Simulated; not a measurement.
Input:

Input:
```yaml
crystal:
  periodic: [false, false, false]
  atoms:
    - {symbol: C, position_ang: [-0.01423719, -0.06952151, -1.23419539]}
    - {symbol: Si, position_ang: [0.00834037, 0.17010305, 0.73186645]}
    - {symbol: H, position_ang: [-0.01728263, -1.11287275, -1.56859470]}
    - {symbol: H, position_ang: [-0.89893486, 0.41944684, -1.65979309]}
    - {symbol: H, position_ang: [0.85959133, 0.42084071, -1.68015728]}
    - {symbol: H, position_ang: [-1.11421076, -0.84675739, 1.04684283]}
    - {symbol: H, position_ang: [1.13949487, -0.84497103, 1.02074434]}
basis:
  gaussian:
    orbitals: def2-TZVPD
hamiltonian:
  xc: {name: B2PLYP}
total_charge: -1
magnetization: {spin_polarized: false}
correlation: {electrons: outside_noble_gas}
```

What final total energy does it print?

-330.44191 Eh (B2PLYP/def2-TZVPD). The basis has 125 functions.

It need not be the lowest isomer of its formula. Whether it binds its extra electron was not tested at this geometry.
